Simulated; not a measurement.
The gradient vanishes at this geometry of [ethane]+.

```xyz
8

C     -0.7188     0.1047    -0.0313
C      0.7188    -0.1047     0.0313
H     -1.2315    -0.6706    -0.6443
H     -0.9827     1.1802    -0.1496
H     -1.3569    -0.0593     0.9072
H      0.9827    -1.1802     0.1496
H      1.2315     0.6706     0.6443
H      1.3569     0.0593    -0.9072
```
Charge +1, spin multiplicity 2.

Is this stationary point a minimum or a saddle point for PBE-D3(BJ)/def2-TZVP, unrestricted? Give the evidence from the Hessian.

Saddle of order 2, 562i, 77i cm⁻¹. Modes (cm⁻¹): 562i, 77i, 568, 596, 816, 846, 1096, 1163, 1271, 1282, 1325, 1338, 2542, 2564, 2828, 2849, 2864, 2954. The lowest imaginary mode moves mainly H8, H5, H3, H7, H4. Stepping along it and relaxing lowers the energy by 1.12 kcal/mol: the bonds are kept (that point against this one: sorted bond angles differing by up to 16°; H–C–C–H torsions 47/87° against 41/69/70°), and the point group is then C2h (minimum). The finite-difference Hessian keeps the D3 coordination weights fixed. At the final point <S²> = 0.75.
